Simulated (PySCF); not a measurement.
# triplet [CH3]−: levels of theory compared

We compute a comparison of 6 runs (U-wB97X-V/6-31G, UB2PLYP/6-31G, UM06-2X/6-31G, NEVPT2(4,4)/6-31G, NEVPT2(8,7)/6-31G, ROCCSD(T)/6-31G) of triplet [CH3]−. 

The results are computed with PySCF 2.14.0.

2 further runs of the same task are left out: 2 set aside as unsound or not needed.

## 1. The molecule

[CH3]−: 4 atoms, total charge -1, spin state triplet. As SMILES of the parent species, `[CH3-]`. The coordinates come from a PBE0-D4/def2-TZVPD relaxation. That shape belongs to the parent species and isn't relaxed for this state.

Bond lengths: C1–H2 1.111 Å, C1–H3 1.111 Å, C1–H4 1.111 Å. Angles: H2–C1–H3 104.7°, H2–C1–H4 104.7°, H3–C1–H4 104.7°.

## 2. The energy at U-wB97X-V/6-31G (run 1)

Input file input.py:

```python
from pyscf import gto, dft

mol = gto.M(
    atom=[
    ('C', (-0.146350, -0.155270, 0.261210)),
    ('H', (0.134550, 0.900100, 0.465250)),
    ('H', (-0.783290, -0.107350, -0.647820)),
    ('H', (0.795090, -0.637480, -0.078660)),
],
    max_memory=1860,
    basis='6-31g',
    verbose=4,
    charge=-1,
    spin=2,
)

mf = dft.UKS(mol, xc='wb97x-v')
mf.nlcgrids.level = 1
mf.grids.level = 5
mf.conv_tol = 1e-10
mf.kernel()
if not mf.converged:
    mf = mf.newton().run(mf.mo_coeff, mf.mo_occ)

energy = mf.e_tot
print('Final energy', energy)
```

Started as:

```
$ OMP_NUM_THREADS=1 python input.py
```

The log of the run:

```text
PySCF version 2.14.0

[... 64 lines left out ...]
WARN: HOMO 0.157577316082354 >= LUMO -0.209108898638462
[... 38 lines left out ...]
converged SCF energy = -39.570299937453  <S^2> = 2.0006694  2S+1 = 3.0004462
Final energy -39.570299937453036
```

Run time: 8.7 s. Hardware: 1 thread of Arm Neoverse V1, shared host; peak memory 0.18 GiB.

## 3. The energy at UB2PLYP/6-31G (run 2)

Input file input.py:

```python
from pyscf import gto, dft, mp

molecule = gto.M(
    atom='''
C     -0.146350    -0.155270     0.261210
H      0.134550     0.900100     0.465250
H     -0.783290    -0.107350    -0.647820
H      0.795090    -0.637480    -0.078660
''',
    spin=2,
    basis='6-31g',
    charge=-1,
    max_memory=1860,
    verbose=3,
)

myscf = dft.UKS(molecule, xc='0.53*HF + 0.47*B88, 0.73*LYP')
myscf.conv_tol = 1e-10
myscf.grids.level = 5
myscf.kernel()
if not myscf.converged:
    myscf = myscf.newton().run(myscf.mo_coeff, myscf.mo_occ)

pt = mp.MP2(myscf, frozen=1).run()
e_final = myscf.e_tot + 0.27 * pt.e_corr
print('PT2 part  %.8f' % (0.27 * pt.e_corr))
print('E(%s) = %.9f' % ('B2PLYP', e_final))
```

Started as:

```
$ OMP_NUM_THREADS=1 python input.py
```

The log of the run:

```text
WARN: HOMO 0.12802840744412 >= LUMO -0.209918496454355

WARN: HOMO 0.268606977671637 >= LUMO 0.25795924637275

WARN: HOMO 0.267701415822315 >= LUMO 0.259866757893832

WARN: HOMO 0.268391850264392 >= LUMO 0.26045953830828

WARN: HOMO 0.268426362637728 >= LUMO 0.260632033047923

WARN: HOMO 0.268435560552976 >= LUMO 0.260600089961939

WARN: HOMO 0.268437333472147 >= LUMO 0.260601505884612

WARN: HOMO 0.268436893367947 >= LUMO 0.26060181857974

WARN: HOMO 0.268436850800825 >= LUMO 0.260601723575139

converged SCF energy = -39.490043499432  <S^2> = 2.0012246  2S+1 = 3.0008163
E(UMP2) = -39.5960812554277  E_corr = -0.106037755995701
E(SCS-UMP2) = -39.5982105931934  E_corr = -0.108167093761413
PT2 part  -0.02863019
E(B2PLYP) = -39.518673694
```

Wall time 2.4 s (1 thread of Arm Neoverse V1, shared host); peak memory 0.18 GiB.

Runs 3 to 4 aren't shown in full; the table further down has their settings and results.

## 4. A single-point energy at NEVPT2(8,7)/6-31G (run 5)

Input file job.py:

```python
import numpy
from pyscf import gto, scf, mp, mcscf, mrpt

molecule = gto.M(
    atom='''
C       -0.146350      -0.155270       0.261210
H        0.134550       0.900100       0.465250
H       -0.783290      -0.107350      -0.647820
H        0.795090      -0.637480      -0.078660
''',
    charge=-1,
    verbose=3,
    max_memory=1860,
    basis='6-31g',
    spin=2,
)

hf = scf.ROHF(molecule)
hf.conv_tol = 1e-10
hf.kernel()
if not hf.converged:
    hf = hf.newton().run(hf.mo_coeff, hf.mo_occ)

pt = mp.MP2(scf.addons.convert_to_uhf(hf)).run()
noons, natorbs = mcscf.addons.make_natural_orbitals(pt)
print('natural occupations', numpy.round(noons[:40], 4))
cas = mcscf.CASSCF(hf, 7, 8)
cas.fix_spin_(ss=2.0)
cas.natorb = True
cas.kernel(natorbs)
e_pt2 = mrpt.NEVPT(cas).kernel()
e_final = cas.e_tot + e_pt2
print('Final energy', e_final)
```

Started as:

```
$ OMP_NUM_THREADS=1 python job.py
```

The log of the run:

```text
converged SCF energy = -39.2796064792803
E(UMP2) = -39.367286098643  E_corr = -0.0876796193627679
E(SCS-UMP2) = -39.3690397051613  E_corr = -0.0894332258809879
natural occupations [1.9999e+00 1.9884e+00 1.9771e+00 1.9771e+00 9.9620e-01 9.9440e-01
 1.8300e-02 1.8300e-02 8.5000e-03 5.9000e-03 5.3000e-03 5.3000e-03
 2.4000e-03 1.4000e-03 1.4000e-03]
CASSCF energy = -39.3196601685956
CASCI E = -39.3196601685956  E(CI) = -13.5825707771521  S^2 = 2.0000000
Sr    (-1)',   E = -0.03497121118408
Si    (+1)',   E = -0.00013172029380
Sijrs (0)  ,   E = -0.00015771374163
Sijr  (+1) ,   E = -0.00015548550211
Srsi  (-1) ,   E = -0.00024416701739
Srs   (-2) ,   E = -0.01870776316816
Sij   (+2) ,   E = -0.00006048195483
Sir   (0)' ,   E = -0.00037634467670
Nevpt2 Energy = -0.054804887538709
Final energy -39.37446505613433
```

Wall time 1.2 s (1 thread of Arm Neoverse V1, shared host); peak memory 0.12 GiB.

## 5. The energy at ROCCSD(T)/6-31G (run 6)

Input file start.xyz:

```xyz
4

C     -0.146350    -0.155270     0.261210
H      0.134550     0.900100     0.465250
H     -0.783290    -0.107350    -0.647820
H      0.795090    -0.637480    -0.078660
```

Input file calc.py:

```python
from pyscf import gto, scf, cc

mol = gto.M(
    atom='start.xyz',
    basis='6-31g',
    charge=-1,
    max_memory=1860,
    spin=2,
    verbose=4,
)

calc0 = scf.ROHF(mol)
calc0.conv_tol = 1e-10
calc0.kernel()
if not calc0.converged:
    calc0 = calc0.newton().run(calc0.mo_coeff, calc0.mo_occ)

mycc = cc.CCSD(calc0, frozen=1)
mycc.kernel()
e_t = mycc.ccsd_t()
energy = mycc.e_tot + e_t
print('E = %.10f Eh' % energy)
```

Started as:

```
$ OMP_NUM_THREADS=1 python calc.py
```

The log of the run:

```text
PySCF version 2.14.0

[... 54 lines left out ...]
converged SCF energy = -39.2796064792803
[... 1 line left out ...]
WARN: RCCSD method does not support ROHF method. ROHF object is converted to UHF object and UCCSD method is called.
[... 12 lines left out ...]
Init t2, MP2 energy = -0.0865361287684569
[... 12 lines left out ...]
UCCSD converged
[... 2 lines left out ...]
E = -39.3870005959 Eh
```

Wall time 0.86 s (1 thread of Arm Neoverse V1, shared host); peak memory 0.12 GiB.

## 6. Overview of the runs

```csv
run,level,nlc grid,frozen core orbitals,energy (Eh),⟨S²⟩,wall time
1,U-wB97X-V/6-31G,1,–,-39.570300,2.001,8.7 s
2,UB2PLYP/6-31G,–,1,-39.518674,2.001,2.4 s
3,UM06-2X/6-31G,–,–,-39.567944,2.002,3.6 s
4,"NEVPT2(4,4)/6-31G",–,–,-39.368801,–,1.1 s
5,"NEVPT2(8,7)/6-31G",–,–,-39.374465,–,1.2 s
6,ROCCSD(T)/6-31G,–,1,-39.387001,2.000,0.86 s
```

## 7. Results

| quantity | value |
| --- | --- |
| run 6: total energy | -39.38700 Eh |
| run 6: correlation energy (1 core orbital frozen) | -107.4 mEh |
| run 6: (T) correction | -1.85 mEh |
| run 6: ⟨S²⟩ of the reference determinant | 2.000 |
| run 6: T1 diagnostic | 0.008 |

What this shows: Totals of different functionals can't be ranked against each other. In runs 1, 2, 3, 4, 5, 6 the HOMO lies above zero, so the outermost electron may be held by the basis alone. All runs together took 18 s, the longest 8.7 s.
